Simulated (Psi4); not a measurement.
# U-wB97M-V/cc-pVTZ-DK (sfX2C, sweep point 2) run of AlNH3O (SMILES [NH2][Al][OH])

What is the vertical ionisation energy of AlNH3O at U-wB97M-V/cc-pVTZ-DK (sfX2C, sweep point 2)? 

The calculation is run with Psi4 1.11.

**1. The system as given**

AlNH3O has 6 atoms, charge 0, and is taken as a doublet. As SMILES, `[NH2][Al][OH]`. Geometry: relaxed at PBE0-D4/def2-TZVP. This is one conformer, not always the lowest.

Bond lengths: N1–Al2 1.769 Å, Al2–O3 1.705 Å, N1–H4 1.009 Å, N1–H5 1.006 Å, O3–H6 0.956 Å. Angles: N1–Al2–O3 116.1°, Al2–N1–H4 124.1°, Al2–N1–H5 125.0°, Al2–O3–H6 122.8°, H4–N1–H5 110.9°.

**2. A single-point energy at U-wB97M-V/cc-pVTZ-DK (sfX2C, sweep point 2)**

Contents of job.in:

```
memory 1600 MB

molecule {
  0 2
  N     -1.74591797     0.45391222    -1.43770364
  Al     1.12476499     1.13629232     0.13360364
  O      2.25652197    -1.16879561     2.08096641
  H     -2.71043418    -1.17843321    -1.24192801
  H     -2.63560103     1.62818803    -2.63956945
  H      3.79022369    -0.99229519     3.01751468
  units au
  symmetry c1
}

set globals {
  reference uks
  puream true
  scf_type pk
  dft_radial_points 99
  dft_spherical_points 590
  maxiter 150
  relativistic x2c
}

result, w = energy("wb97m-v/cc-pVTZ-DK", return_wfn=True)
print_variables()
```

Run with:

```sh
psi4 -n 1 job.in job.out
```

job.out:

```text
[...]
  Running in c1 symmetry.
[...]
  Nuclear repulsion =   93.731213377113235
[...]
  Multiplicity = 2
[...]
  Nalpha       = 16
  Nbeta        = 15
[...]
    Number of basis functions: 136
[...]
    WARNING: The X2C and Dirac Hamiltonians have substatially different eigenvalues!
             This is probably caused by the recontraction of the basis set.
[...]
   @UKS iter   1:  -374.38067771032183   -5.88827e-01   7.40143e-03 ADIIS/DIIS
[...]
   @UKS iter   9:  -374.77421937747766   -9.60703e-08   4.10034e-07 DIIS
[...]
   @S^2 Observed:                7.510993485E-01
[...]
    Orbital Energies [Eh]
    ---------------------
    Alpha Occupied:
       1A    -56.413865     2A    -19.322386     3A    -14.472497
       4A     -4.295196     5A     -2.792271     6A     -2.792179
       7A     -2.786828     8A     -1.095116     9A     -0.941655
      10A     -0.604736    11A     -0.572754    12A     -0.510809
      13A     -0.456103    14A     -0.426059    15A     -0.355569
      16A     -0.267592
    Alpha Virtual:
      17A      0.056999    18A      0.085553    19A      0.097822
      20A      0.147855    21A      0.172156    22A      0.184964
      23A      0.207015    24A      0.245176    25A      0.261952
[...]
  @UKS Final Energy:  -374.77421937747766
   => Energetics <=
    Nuclear Repulsion Energy =             93.7312133771132352
    One-Electron Energy =                -704.7723953612066907
    Two-Electron Energy =                 262.3180737974487897
    DFT Exchange-Correlation Energy =     -26.1794841601249004
    Empirical Dispersion Energy =           0.0000000000000000
    VV10 Nonlocal Energy =                  0.1283729692919106
    Total Energy =                       -374.7742193774776638
[...]
 Multipole Moments:
 ------------------------------------------------------------------------------------
     Multipole            Electronic (a.u.)      Nuclear  (a.u.)        Total (a.u.)
 ------------------------------------------------------------------------------------
 L = 1.  Multiply by 2.5417464519 to convert [e a0] to [Debye]
 Dipole X            :          2.0525057           -1.9880953            0.0644104
 Dipole Y            :          1.4288072           -1.1262401            0.3025671
 Dipole Z            :          0.6381015           -0.7510462           -0.1129447
 Magnitude           :                                                    0.3293206
[...]
```

Run time: 77 s. Hardware: 1 thread of AMD EPYC 9R45 (Zen 5), shared host; peak memory 1.3 GiB.

**3. The singlet cation**

Contents of calc.dat:

```
memory 1600 MB

molecule m {
  1 1
  N     -1.74591797     0.45391222    -1.43770364
  Al     1.12476499     1.13629232     0.13360364
  O      2.25652197    -1.16879561     2.08096641
  H     -2.71043418    -1.17843321    -1.24192801
  H     -2.63560103     1.62818803    -2.63956945
  H      3.79022369    -0.99229519     3.01751468
  units bohr
  symmetry c1
}

set {
  puream               true
  scf_type             pk
  dft_radial_points    99
  dft_spherical_points 590
  relativistic         x2c
}

result, w = energy('wb97m-v/cc-pVTZ-DK', return_wfn=True)
print_variables()
```

Run with:

```sh
psi4 -n 1 calc.dat calc.out
```

calc.out:

```text
[...]
  Running in c1 symmetry.
[...]
  Nuclear repulsion =   93.731213377113235
[...]
  Multiplicity = 1
[...]
  Nalpha       = 15
  Nbeta        = 15
[...]
    Number of basis functions: 136
[...]
    WARNING: The X2C and Dirac Hamiltonians have substatially different eigenvalues!
             This is probably caused by the recontraction of the basis set.
[...]
   @RKS iter   1:  -374.12307053530151   -3.31220e-01   7.00608e-03 ADIIS/DIIS
[...]
   @RKS iter   8:  -374.49000578746347   -4.68299e-07   8.98434e-07 DIIS
[...]
    Orbital Energies [Eh]
    ---------------------
    Doubly Occupied:
       1A    -56.731923     2A    -19.570288     3A    -14.701540
       4A     -4.608606     5A     -3.105634     6A     -3.105049
       7A     -3.097925     8A     -1.329404     9A     -1.157631
      10A     -0.835697    11A     -0.785118    12A     -0.733784
      13A     -0.679562    14A     -0.657486    15A     -0.573564
[...]
  @RKS Final Energy:  -374.49000578746347
   => Energetics <=
    Nuclear Repulsion Energy =             93.7312133771132352
    One-Electron Energy =                -696.7903846783074187
    Two-Electron Energy =                 254.5009258365537903
    DFT Exchange-Correlation Energy =     -26.0575974734186104
    Empirical Dispersion Energy =           0.0000000000000000
    VV10 Nonlocal Energy =                  0.1258371505955668
    Total Energy =                       -374.4900057874634740
[...]
 Multipole Moments:
 ------------------------------------------------------------------------------------
     Multipole            Electronic (a.u.)      Nuclear  (a.u.)        Total (a.u.)
 ------------------------------------------------------------------------------------
 L = 1.  Multiply by 2.5417464519 to convert [e a0] to [Debye]
 Dipole X            :          2.7205975           -1.9880953            0.7325023
 Dipole Y            :          2.7374043           -1.1262401            1.6111643
 Dipole Z            :          0.4106754           -0.7510462           -0.3403708
 Magnitude           :                                                    1.8022936
[...]
```

Wall time 56 s (1 thread of AMD EPYC 9R45 (Zen 5), shared host); peak memory 1.3 GiB.

**4. What came out**

At U-wB97M-V/cc-pVTZ-DK (sfX2C, sweep point 2):

```
                                          quantity          value
                      doublet AlNH3O: total energy  -374.77422 Eh
                     doublet AlNH3O: dipole moment         0.84 D
doublet AlNH3O: HOMO energy (highest over α and β)       -7.28 eV
 doublet AlNH3O: LUMO energy (lowest over α and β)       -0.70 eV
                              doublet AlNH3O: ⟨S²⟩          0.751
                      singlet cation: total energy  -374.49001 Eh
                       singlet cation: HOMO energy      -15.61 eV
                       singlet cation: LUMO energy       -8.12 eV
                     singlet cation: HOMO–LUMO gap        7.48 eV
vertical ionisation energy (to the singlet cation)       7.734 eV
```

In words: The vertical ionisation energy comes to 7.73 eV (178 kcal/mol). Only the singlet of the ionised species was computed; a triplet could lie lower.
